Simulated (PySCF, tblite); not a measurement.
# C₂H₅OP: metal-cation adducts, NMR shifts, part 2 of 3

tblite 0.8.0 and PySCF 2.14.0. Atoms count from 0. Earlier steps stand in the parts before.

## 14. Single point (C₂H₅LiOP+): wB97X-D3(BJ)/def2-TZVP

Geometry: PBE0-D3(BJ)/def2-SVP.

Job settings and geometry (Å):

```
{"job": {"kind": "sp", "xc": "wB97X", "basis": "def2-TZVP", "d3": "d3bj", "grid": 2}, "charge": 1, "multiplicity": 1}
C     -1.158117    -0.196022    -0.152986
O     -0.388038     0.957668     0.207705
C      0.982809     0.822696     0.315579
P      2.041801    -0.465547     0.130816
H     -2.207710     0.122063    -0.202207
H     -1.042918    -0.980411     0.608728
H     -0.838239    -0.568506    -1.136559
H      1.422869     1.794312     0.579091
H      1.073545    -1.465471    -0.192674
Li    -1.140317     2.586155     0.567102
```

Output:

```text
coarse grid: 9056 points
cycle   1  E = -503.1620592976  dE =  6.709e-01  |g| = 5.157e-01  |ddm| = 2.227e+00
cycle   2  E = -503.1807731432  dE = -1.871e-02  |g| = 5.107e-01  |ddm| = 5.881e-01
cycle   3  E = -503.2284214980  dE = -4.765e-02  |g| = 4.818e-02  |ddm| = 2.447e-01
cycle   4  E = -503.2292606970  dE = -8.392e-04  |g| = 2.164e-02  |ddm| = 6.985e-02
cycle   5  E = -503.2294416860  dE = -1.810e-04  |g| = 8.862e-03  |ddm| = 2.729e-02
cycle   6  E = -503.2294778534  dE = -3.617e-05  |g| = 3.144e-03  |ddm| = 1.365e-02
cycle   7  E = -503.2294851835  dE = -7.330e-06  |g| = 2.269e-03  |ddm| = 6.479e-03
final grid: 83264 points
cycle   8  E = -503.2230495149  dE = -1.330e-04  |g| = 5.038e-03  |ddm| = 3.394e-02
cycle   9  E = -503.2230507078  dE = -1.193e-06  |g| = 4.904e-03  |ddm| = 6.831e-03
cycle  10  E = -503.2230561364  dE = -5.429e-06  |g| = 7.090e-04  |ddm| = 3.345e-03
cycle  11  E = -503.2230563018  dE = -1.654e-07  |g| = 3.645e-04  |ddm| = 8.770e-04
cycle  12  E = -503.2230563375  dE = -3.566e-08  |g| = 1.312e-04  |ddm| = 3.167e-04
cycle  13  E = -503.2230563463  dE = -8.854e-09  |g| = 5.451e-05  |ddm| = 2.196e-04
converged SCF energy = -503.2230563463
```

Run time: 6.9 s. Hardware: 1 thread of Arm Neoverse V2, shared host; peak memory 0.64 GiB.

## 15. Single point (Li+): wB97X-D3(BJ)/def2-TZVP

Geometry: atom.

Job settings and geometry (Å):

```
{"job": {"kind": "sp", "xc": "wB97X", "basis": "def2-TZVP", "d3": "d3bj", "grid": 2}, "charge": 1, "multiplicity": 1}
Li     0.000000     0.000000     0.000000
```

Output:

```text
coarse grid: 1080 points
cycle   1  E = -7.2874972946  dE =  1.540e-01  |g| = 2.056e-02  |ddm| = 6.528e-01
cycle   2  E = -7.2875264556  dE = -2.916e-05  |g| = 2.064e-03  |ddm| = 5.716e-03
cycle   3  E = -7.2875267093  dE = -2.538e-07  |g| = 5.540e-05  |ddm| = 5.954e-04
final grid: 10848 points
cycle   4  E = -7.2878803932  dE = -2.973e-07  |g| = 2.101e-04  |ddm| = 1.080e-03
cycle   5  E = -7.2878803950  dE = -1.788e-09  |g| = 1.228e-05  |ddm| = 3.298e-05
converged SCF energy = -7.2878803950
```

Run time: 0.05 s. Hardware: 1 thread of Arm Neoverse V2, shared host.

## 16. Relaxing the molecule with GFN2-xTB

This step treats C₂H₅LiOP+, `COC=P.[Li+]`.

Job settings and geometry (Å):

```
{"job": {"kind": "relax", "xc": "GFN2-xTB", "basis": "xTB"}, "charge": 1, "multiplicity": 1}
C     -1.095200    -0.223300    -0.217000
O     -0.391400     0.950000     0.079300
C      0.948000     0.846700     0.289600
P      2.052700    -0.400000     0.209900
H     -2.162500     0.087800    -0.298300
H     -1.030500    -0.974600     0.578000
H     -0.763600    -0.654300    -1.171500
H      1.340400     1.858800     0.530300
H      1.155700    -1.477900    -0.099000
Li     1.006600     0.632100     2.389000
```

Output:

```text
step      E/eV     max force
  0    -360.35890    1.909
  1    -360.41511    0.483
  2    -360.42284    0.328
  3    -360.43362    0.291
  4    -360.44167    0.376
  5    -360.45468    0.353
  6    -360.46127    0.194
  7    -360.46451    0.186
  8    -360.46727    0.159
  9    -360.47045    0.210
 10    -360.47300    0.171
 11    -360.47458    0.100
 12    -360.47571    0.099
 13    -360.47732    0.174
 14    -360.48029    0.256
 15    -360.48495    0.261
 16    -360.49082    0.230
 17    -360.49717    0.314
 18    -360.50541    0.354
 19    -360.51646    0.382
 20    -360.52627    0.379
 21    -360.53526    0.256
 22    -360.54319    0.233
 23    -360.54988    0.345
 24    -360.55812    0.396
 25    -360.56732    0.322
 26    -360.57750    0.232
 27    -360.57766    0.520
 28    -360.58674    0.490
 29    -360.59292    0.195
 30    -360.59703    0.158
 31    -360.60624    0.192
 32    -360.60994    0.201
 33    -360.61570    0.183
 34    -360.62030    0.212
 35    -360.62486    0.254
 36    -360.62911    0.249
 37    -360.63384    0.225
 38    -360.63930    0.213
 39    -360.64590    0.236
 40    -360.65252    0.254
 41    -360.65752    0.202
 42    -360.66219    0.219
 43    -360.66837    0.247
 44    -360.67821    0.330
 45    -360.68863    0.291
 46    -360.69516    0.239
 47    -360.70024    0.153
 48    -360.70435    0.173
 49    -360.70805    0.183
 50    -360.71330    0.205
 51    -360.71926    0.200
 52    -360.72597    0.237
 53    -360.73318    0.255
 54    -360.74239    0.256
 55    -360.74872    0.312
 56    -360.75635    0.281
 57    -360.76263    0.213
 58    -360.76881    0.180
 59    -360.77228    0.219
 60    -360.77557    0.120
 61    -360.77733    0.112
 62    -360.77863    0.098
 63    -360.77945    0.093
 64    -360.78076    0.140
 65    -360.78260    0.149
 66    -360.78549    0.153
 67    -360.78844    0.103
 68    -360.78988    0.084
 69    -360.79035    0.052
 70    -360.79075    0.051
 71    -360.79117    0.057
 72    -360.79168    0.051
 73    -360.79206    0.047
 74    -360.79232    0.044
 75    -360.79260    0.048
 76    -360.79299    0.041
 77    -360.79338    0.043
 78    -360.79363    0.038
 79    -360.79377    0.036
 80    -360.79388    0.026
 81    -360.79396    0.014
 82    -360.79401    0.010
 83    -360.79404    0.007
```

The steps of the relaxation: (not every step is listed)

```csv
step,energy from step 0 (eV),largest force (eV/Å)
0,0.0000,1.9090
1,-0.0562,0.4827
2,-0.0639,0.3281
3,-0.0747,0.2906
4,-0.0828,0.3763
5,-0.0958,0.3529
6,-0.1024,0.1943
7,-0.1056,0.1855
8,-0.1084,0.1593
15,-0.1261,0.2609
22,-0.1843,0.2327
29,-0.2340,0.1951
36,-0.2702,0.2494
43,-0.3095,0.2474
50,-0.3544,0.2054
57,-0.4037,0.2128
64,-0.4219,0.1401
71,-0.4323,0.0567
78,-0.4347,0.0381
79,-0.4349,0.0363
80,-0.4350,0.0258
81,-0.4351,0.0141
82,-0.4351,0.0104
83,-0.4351,0.0070
```

Close pairs (by a distance rule), those that changed most:

```csv
bond,before (Å),after (Å),change (Å)
C2–Li9,2.111,3.594,+1.482
P3–Li9,2.628,2.383,-0.245
P3–H8,1.436,1.379,-0.057
O1–C2,1.360,1.308,-0.052
C2–P3,1.668,1.694,+0.027
C0–H4,1.115,1.089,-0.026
C2–H7,1.112,1.089,-0.023
C0–O1,1.400,1.413,+0.013
```

The final coordinates are the input of the step that follows.

## 17. Vibrational analysis with GFN2-xTB

Job settings and geometry (Å):

```
{"job": {"kind": "ir", "xc": "GFN2-xTB", "basis": "xTB"}, "charge": 1, "multiplicity": 1}
C     -1.206789    -0.166554    -0.617600
O     -0.510042     1.018342    -0.289865
C      0.576974     0.970444     0.436328
P      1.407959    -0.331447     1.133017
H     -2.073996     0.145189    -1.197213
H     -1.539422    -0.686078     0.287098
H     -0.581216    -0.830493    -1.223013
H      0.979811     1.969828     0.591956
H      0.626584    -1.394195     0.729532
Li     3.380254    -0.049629     2.440172
```

Output:

```text
mode    cm-1     km/mol
  1      52.4     64.23
  2      82.7     58.96
  3     198.5      0.53
  4     243.4      8.82
  5     288.7      0.43
  6     386.4    148.66
  7     449.6     10.95
  8     526.7      7.96
  9     829.3      2.08
 10     833.6     10.73
 11     925.9     10.72
 12    1009.1     25.11
 13    1099.9      1.59
 14    1123.5      0.95
 15    1261.3     83.18
 16    1360.2    324.84
 17    1395.4    167.66
 18    1437.2     42.88
 19    1441.2     25.58
 20    2393.6     41.51
 21    2942.4      8.05
 22    2947.0      3.33
 23    2983.3     11.12
 24    3040.8      2.69
ZPE 174.967  H(298)-E 195.903  G(298)-E 95.300 kJ/mol  S 337.42 J/(mol K)
```

The strongest bands and the atoms that carry them (share of the mass-weighted mode):

```csv
cm⁻¹,km/mol,atoms
52,64.2,"Li9 54 %, P3 27 %, C0 10 %"
83,59.0,"Li9 61 %, P3 24 %"
386,148.7,"Li9 74 %, P3 15 %"
1261,83.2,"H7 56 %, O1 29 %"
1360,324.8,"C2 41 %, H7 16 %"
1395,167.7,"H4 22 %, H6 21 %, H5 20 %, C2 18 %"
1437,42.9,"H6 43 %, H5 39 %, H4 12 %"
2394,41.5,H8 97 %
```

## 18. Relaxing the molecule at PBE0-D3(BJ)/def2-SVP

This step treats C₂H₅LiOP+, `COC=P.[Li+]`.

Settings changed since step 17:

```diff
@@ -1,2 +1,2 @@
-{"job": {"kind": "ir", "xc": "GFN2-xTB", "basis": "xTB"}, "charge": 1, "multiplicity": 1}
+{"job": {"xc": "PBE0", "basis": "def2-SVP", "d3": "d3bj", "grid": 1, "kind": "geom"}, "charge": 1, "multiplicity": 1}
 C     -1.206789    -0.166554    -0.617600
```

Output:

```text
step   0  E = -502.53571843  max force = 0.016110
step   1  E = -502.53713871  max force = 0.004157
step   2  E = -502.53727527  max force = 0.001116
step   3  E = -502.53727228  max force = 0.000806
step   4  E = -502.53727479  max force = 0.000379
optimisation converged
```

Run time: 13 s. Hardware: 1 thread of Arm Neoverse V2, shared host.

The steps of the relaxation:

```csv
step,energy from step 0 (eV),largest force component (eV/Å)
0,0.0000,0.8284
1,-0.0386,0.2138
2,-0.0424,0.0574
3,-0.0423,0.0414
4,-0.0424,0.0195
```

Close pairs (by a distance rule), those that changed most:

```csv
bond,before (Å),after (Å),change (Å)
P3–H8,1.379,1.413,+0.034
P3–Li9,2.383,2.405,+0.022
O1–C2,1.308,1.294,-0.014
C2–P3,1.694,1.707,+0.013
C2–H7,1.089,1.099,+0.010
C0–O1,1.413,1.423,+0.009
C0–H6,1.095,1.101,+0.006
C0–H4,1.089,1.095,+0.006
```

The final coordinates are the input of the step that follows.

```csv
at the end point,value
point group (found at 0.08 Å tolerance),Cs
"rotational constants (GHz, main isotopes)","14.865, 2.255, 1.983"
```

## 19. Single point (C2H5LiOP+): wB97X-D3(BJ)/def2-TZVP

Geometry: PBE0-D3(BJ)/def2-SVP.

Job settings and geometry (Å):

```
{"job": {"kind": "sp", "xc": "wB97X", "basis": "def2-TZVP", "d3": "d3bj", "grid": 2}, "charge": 1, "multiplicity": 1}
C     -1.207290    -0.076257    -0.674457
O     -0.446492     1.065319    -0.297935
C      0.599956     0.955123     0.455694
P      1.360510    -0.395699     1.171010
H     -2.034275     0.298389    -1.286116
H     -1.600382    -0.581701     0.221216
H     -0.585381    -0.766981    -1.264789
H      1.053728     1.938349     0.643119
H      0.585978    -1.509441     0.774096
Li     3.330789    -0.276743     2.545159
```

Output:

```text
coarse grid: 9056 points
cycle   1  E = -503.1703147007  dE =  7.276e-01  |g| = 5.017e-01  |ddm| = 2.212e+00
cycle   2  E = -503.1832432171  dE = -1.293e-02  |g| = 5.207e-01  |ddm| = 5.432e-01
cycle   3  E = -503.2296876521  dE = -4.644e-02  |g| = 6.337e-02  |ddm| = 2.300e-01
cycle   4  E = -503.2305516517  dE = -8.640e-04  |g| = 2.999e-02  |ddm| = 6.796e-02
cycle   5  E = -503.2307916019  dE = -2.400e-04  |g| = 9.911e-03  |ddm| = 3.412e-02
cycle   6  E = -503.2308211212  dE = -2.952e-05  |g| = 2.462e-03  |ddm| = 1.119e-02
cycle   7  E = -503.2308235968  dE = -2.476e-06  |g| = 6.722e-04  |ddm| = 3.894e-03
final grid: 83264 points
cycle   8  E = -503.2302266298  dE = -4.476e-05  |g| = 5.118e-03  |ddm| = 3.088e-02
cycle   9  E = -503.2302273007  dE = -6.709e-07  |g| = 5.088e-03  |ddm| = 5.435e-03
cycle  10  E = -503.2302313527  dE = -4.052e-06  |g| = 6.394e-04  |ddm| = 2.187e-03
cycle  11  E = -503.2302314356  dE = -8.292e-08  |g| = 2.592e-04  |ddm| = 7.042e-04
cycle  12  E = -503.2302314572  dE = -2.154e-08  |g| = 8.096e-05  |ddm| = 2.746e-04
cycle  13  E = -503.2302314598  dE = -2.597e-09  |g| = 2.848e-05  |ddm| = 9.869e-05
converged SCF energy = -503.2302314598
```

Wall time 6.9 s (1 thread of Arm Neoverse V2, shared host); peak memory 0.64 GiB.

## 20. Geometry optimisation with GFN2-xTB

This step treats C₂H₅OPRb+, `COC=P.[Rb+]`.

Job settings and geometry (Å):

```
{"job": {"kind": "relax", "xc": "GFN2-xTB", "basis": "xTB"}, "charge": 1, "multiplicity": 1}
C     -1.095200    -0.223300    -0.217000
O     -0.391400     0.950000     0.079300
C      0.948000     0.846700     0.289600
P      2.052700    -0.400000     0.209900
H     -2.162500     0.087800    -0.298300
H     -1.030500    -0.974600     0.578000
H     -0.763600    -0.654300    -1.171500
H      1.340400     1.858800     0.530300
H      1.155700    -1.477900    -0.099000
Rb    -1.446200     3.735700     0.389200
```

Output:

```text
step      E/eV     max force
  0    -359.49904    1.068
  1    -359.53192    0.373
  2    -359.53813    0.207
  3    -359.54136    0.189
  4    -359.54601    0.242
  5    -359.55038    0.231
  6    -359.55424    0.180
  7    -359.55720    0.178
  8    -359.56115    0.220
  9    -359.56734    0.337
 10    -359.57518    0.352
 11    -359.58154    0.217
 12    -359.58583    0.159
 13    -359.58818    0.134
 14    -359.59037    0.170
 15    -359.59231    0.124
 16    -359.59342    0.105
 17    -359.59419    0.086
 18    -359.59494    0.112
 19    -359.59566    0.100
 20    -359.59622    0.078
 21    -359.59667    0.076
 22    -359.59712    0.073
 23    -359.59754    0.061
 24    -359.59777    0.033
 25    -359.59787    0.025
 26    -359.59793    0.028
 27    -359.59800    0.030
 28    -359.59807    0.024
 29    -359.59814    0.020
 30    -359.59820    0.029
 31    -359.59830    0.037
 32    -359.59843    0.038
 33    -359.59854    0.026
 34    -359.59859    0.016
 35    -359.59862    0.015
 36    -359.59865    0.019
 37    -359.59872    0.029
 38    -359.59886    0.049
 39    -359.59912    0.069
 40    -359.59942    0.071
 41    -359.59966    0.054
 42    -359.59981    0.044
 43    -359.59991    0.038
 44    -359.59999    0.021
 45    -359.60003    0.018
 46    -359.60004    0.015
 47    -359.60006    0.016
 48    -359.60010    0.021
 49    -359.60016    0.025
 50    -359.60022    0.021
 51    -359.60026    0.017
 52    -359.60030    0.019
 53    -359.60035    0.024
 54    -359.60045    0.036
 55    -359.60062    0.046
 56    -359.60087    0.052
 57    -359.60128    0.074
 58    -359.60214    0.109
 59    -359.60409    0.250
 60    -359.60915    0.358
 61    -359.62056    0.338
 62    -359.62170    0.617
 63    -359.64212    0.269
 64    -359.64927    0.172
 65    -359.65187    0.089
 66    -359.65256    0.083
 67    -359.65335    0.090
 68    -359.65554    0.133
 69    -359.65846    0.180
 70    -359.66397    0.231
 71    -359.67375    0.338
 72    -359.68501    0.386
 73    -359.70075    0.514
 74    -359.72253    0.536
 75    -359.74482    0.396
 76    -359.75782    0.357
 77    -359.76536    0.404
 78    -359.77161    0.404
 79    -359.77767    0.189
 80    -359.78406    0.192
 81    -359.79346    0.228
 82    -359.80274    0.302
 83    -359.81315    0.433
 84    -359.82642    0.507
 85    -359.84123    0.557
 86    -359.85912    0.576
 87    -359.87020    0.691
 88    -359.88866    0.808
 89    -359.91125    0.575
 90    -359.93485    0.704
 91    -359.95698    0.398
 92    -359.97210    0.464
 93    -359.98649    0.185
 94    -359.99575    0.195
 95    -360.00198    0.253
 96    -360.00755    0.154
 97    -360.01504    0.225
 98    -360.02143    0.212
 99    -360.02585    0.133
100    -360.02840    0.177
101    -360.03266    0.221
102    -360.03695    0.363
103    -360.04298    0.206
104    -360.04801    0.154
105    -360.05071    0.246
106    -360.05144    0.206
107    -360.05421    0.119
108    -360.05548    0.147
109    -360.05794    0.226
110    -360.06206    0.225
111    -360.06539    0.175
112    -360.06625    0.213
113    -360.06810    0.137
114    -360.06967    0.100
115    -360.07227    0.180
116    -360.07483    0.169
117    -360.07881    0.229
118    -360.07916    0.425
119    -360.08222    0.228
120    -360.07778    0.418
121    -360.08518    0.210
122    -360.08677    0.105
123    -360.08817    0.064
124    -360.08956    0.127
125    -360.09031    0.060
126    -360.09083    0.077
127    -360.09115    0.053
128    -360.09129    0.029
129    -360.09141    0.014
130    -360.09145    0.012
131    -360.09147    0.009
```

Step by step: (not every step is listed)

```csv
step,energy from step 0 (eV),largest force (eV/Å)
0,0.0000,1.0677
1,-0.0329,0.3731
2,-0.0391,0.2069
3,-0.0423,0.1892
4,-0.0470,0.2424
5,-0.0513,0.2310
6,-0.0552,0.1800
7,-0.0582,0.1777
8,-0.0621,0.2204
19,-0.0966,0.1001
30,-0.0992,0.0287
41,-0.1006,0.0539
52,-0.1013,0.0187
63,-0.1431,0.2688
74,-0.2235,0.5359
85,-0.3422,0.5572
96,-0.5085,0.1538
107,-0.5552,0.1189
118,-0.5801,0.4246
126,-0.5918,0.0768
127,-0.5921,0.0532
128,-0.5923,0.0293
129,-0.5924,0.0140
130,-0.5924,0.0118
131,-0.5924,0.0094
```

Close pairs (by a distance rule), those that changed most:

```csv
bond,before (Å),after (Å),change (Å)
O1–Rb9,2.995,5.612,+2.617
P3–Rb9,5.420,3.183,-2.237
P3–H8,1.436,1.383,-0.053
O1–C2,1.360,1.317,-0.042
C0–H4,1.115,1.088,-0.026
C2–H7,1.112,1.089,-0.023
C2–P3,1.668,1.688,+0.020
C0–O1,1.400,1.412,+0.012
```

The end geometry stands in the next job.

## 21. Vibrational analysis with GFN2-xTB

Job settings and geometry (Å):

```
{"job": {"kind": "ir", "xc": "GFN2-xTB", "basis": "xTB"}, "charge": 1, "multiplicity": 1}
C     -1.286996    -0.813195    -0.112099
O     -1.396104     0.542003     0.268021
C     -0.324490     1.307136     0.311899
P      1.300873     0.978992    -0.002834
H     -2.297428    -1.216217    -0.077117
H     -0.648985    -1.366359     0.584987
H     -0.893686    -0.903715    -1.129813
H     -0.592549     2.318236     0.613137
H      1.236118    -0.361409    -0.338142
Rb     3.510559     3.263564     0.172524
```

Output:

```text
mode    cm-1     km/mol
  1      14.4      4.04
  2      48.4      3.23
  3     102.8      1.55
  4     201.7      0.03
  5     265.6      1.68
  6     273.4      1.36
  7     443.1      3.93
  8     521.9     16.30
  9     829.6     10.75
 10     839.0     17.85
 11     935.2     19.11
 12    1021.1     17.41
 13    1103.1      1.60
 14    1126.6      1.13
 15    1253.8    122.85
 16    1358.2    343.29
 17    1395.9    117.53
 18    1445.2     36.34
 19    1447.0     23.40
 20    2371.1     62.33
 21    2940.5     13.00
 22    2946.5      4.16
 23    2980.8      7.18
 24    3042.2      0.92
ZPE 172.902  H(298)-E 195.273  G(298)-E 84.179 kJ/mol  S 372.61 J/(mol K)
```

The strongest bands and the atoms that carry them (share of the mass-weighted mode):

```csv
cm⁻¹,km/mol,atoms
839,17.9,"H8 32 %, P3 26 %, O1 17 %, C2 12 %"
935,19.1,"H8 42 %, C2 26 %, C0 19 %"
1254,122.8,"H7 53 %, O1 30 %"
1358,343.3,"C2 45 %, H7 20 %"
1396,117.5,"H4 26 %, H6 22 %, H5 22 %, C2 13 %"
1445,36.3,"H6 46 %, H5 37 %, H4 11 %"
1447,23.4,"H4 51 %, H5 27 %, H6 17 %"
2371,62.3,H8 97 %
```

## 22. Relaxing the molecule at PBE0-D3(BJ)/def2-SVP

This step treats C2H5OPRb+, `COC=P.[Rb+]`.

Settings changed since step 21:

```diff
@@ -1,2 +1,2 @@
-{"job": {"kind": "ir", "xc": "GFN2-xTB", "basis": "xTB"}, "charge": 1, "multiplicity": 1}
+{"job": {"xc": "PBE0", "basis": "def2-SVP", "d3": "d3bj", "grid": 1, "kind": "geom"}, "charge": 1, "multiplicity": 1}
 C     -1.286996    -0.813195    -0.112099
```

Output:

```text
step   0  E = -519.17523570  max force = 0.016891
step   1  E = -519.17784966  max force = 0.003205
step   2  E = -519.17797168  max force = 0.000499
step   3  E = -519.17795427  max force = 0.001142
step   4  E = -519.17793468  max force = 0.001081
step   5  E = -519.17793351  max force = 0.000228
step   6  E = -519.17793173  max force = 0.000176
step   7  E = -519.17792993  max force = 0.000122
optimisation converged
```

It took 33 s on 1 thread of Arm Neoverse V2, shared host.

Relaxation path:

```csv
step,energy from step 0 (eV),largest force component (eV/Å)
0,0.0000,0.8686
1,-0.0711,0.1648
2,-0.0744,0.0257
3,-0.0740,0.0587
4,-0.0734,0.0556
5,-0.0734,0.0117
6,-0.0734,0.0091
7,-0.0733,0.0063
```

Distances of close pairs at the start and the end, largest changes first:

```csv
bond,before (Å),after (Å),change (Å)
P3–Rb9,3.183,3.389,+0.205
P3–H8,1.383,1.421,+0.038
C2–P3,1.688,1.706,+0.018
O1–C2,1.317,1.304,-0.013
C2–H7,1.089,1.099,+0.010
C0–H6,1.095,1.102,+0.007
C0–H4,1.088,1.095,+0.007
C0–H5,1.095,1.102,+0.007
```

The end geometry stands in the next job.

```csv
at the end point,value
point group (found at 0.08 Å tolerance),C1
"rotational constants (GHz, main isotopes)","14.281, 0.489, 0.475"
```

## 23. Single point (C₂H₅OPRb+): wB97X-D3(BJ)/def2-TZVP

Geometry: PBE0-D3(BJ)/def2-SVP.

Job settings and geometry (Å):

```
{"job": {"kind": "sp", "xc": "wB97X", "basis": "def2-TZVP", "d3": "d3bj", "grid": 2}, "charge": 1, "multiplicity": 1}
C     -1.347149    -0.774919    -0.267963
O     -1.445039     0.575250     0.150874
C     -0.374426     1.290408     0.357736
P      1.293135     0.951343     0.241133
H     -2.374958    -1.141908    -0.359482
H     -0.801399    -1.371446     0.480130
H     -0.838120    -0.839522    -1.242782
H     -0.653127     2.304153     0.677718
H      1.274222    -0.401903    -0.193488
Rb     3.863282     3.150096     0.447354
```

Output:

```text
coarse grid: 42400 points
cycle   1  E = -519.7968784212  dE = -2.083e+00  |g| = 5.561e-01  |ddm| = 3.052e+00
cycle   2  E = -519.8220775913  dE = -2.520e-02  |g| = 5.037e-01  |ddm| = 6.874e-01
cycle   3  E = -519.8682394564  dE = -4.616e-02  |g| = 7.190e-02  |ddm| = 2.529e-01
cycle   4  E = -519.8692817084  dE = -1.042e-03  |g| = 2.788e-02  |ddm| = 6.561e-02
cycle   5  E = -519.8694691302  dE = -1.874e-04  |g| = 1.107e-02  |ddm| = 2.686e-02
cycle   6  E = -519.8695030680  dE = -3.394e-05  |g| = 2.977e-03  |ddm| = 1.198e-02
cycle   7  E = -519.8695074711  dE = -4.403e-06  |g| = 1.203e-03  |ddm| = 5.173e-03
final grid: 86456 points
cycle   8  E = -519.8694821501  dE = -6.771e-07  |g| = 9.509e-04  |ddm| = 2.416e-03
cycle   9  E = -519.8694822416  dE = -9.152e-08  |g| = 1.112e-03  |ddm| = 1.340e-03
cycle  10  E = -519.8694825007  dE = -2.591e-07  |g| = 1.453e-04  |ddm| = 6.339e-04
cycle  11  E = -519.8694825215  dE = -2.080e-08  |g| = 1.224e-04  |ddm| = 3.305e-04
cycle  12  E = -519.8694825297  dE = -8.175e-09  |g| = 2.598e-05  |ddm| = 2.601e-04
converged SCF energy = -519.8694825297
```

It took 9.8 s on 1 thread of Arm Neoverse V2, shared host; peak memory 0.75 GiB.

## 24. Single point (Rb+): wB97X-D3(BJ)/def2-TZVP

Geometry: atom.

Job settings and geometry (Å):

```
{"job": {"kind": "sp", "xc": "wB97X", "basis": "def2-TZVP", "d3": "d3bj", "grid": 2}, "charge": 1, "multiplicity": 1}
Rb     0.000000     0.000000     0.000000
```

Output:

```text
coarse grid: 8088 points
cycle   1  E = -23.9480208715  dE = -2.609e+00  |g| = 2.319e-01  |ddm| = 2.185e+00
cycle   2  E = -23.9567772440  dE = -8.756e-03  |g| = 2.760e-02  |ddm| = 3.890e-01
cycle   3  E = -23.9569342887  dE = -1.570e-04  |g| = 2.444e-03  |ddm| = 5.587e-02
cycle   4  E = -23.9569362479  dE = -1.959e-06  |g| = 1.346e-04  |ddm| = 4.340e-03
final grid: 14048 points
cycle   5  E = -23.9569224816  dE = -3.845e-09  |g| = 1.562e-05  |ddm| = 3.263e-04
converged SCF energy = -23.9569224816
```

Wall time 0.11 s (1 thread of Arm Neoverse V2, shared host).

(Continued in part 3 of 3.)
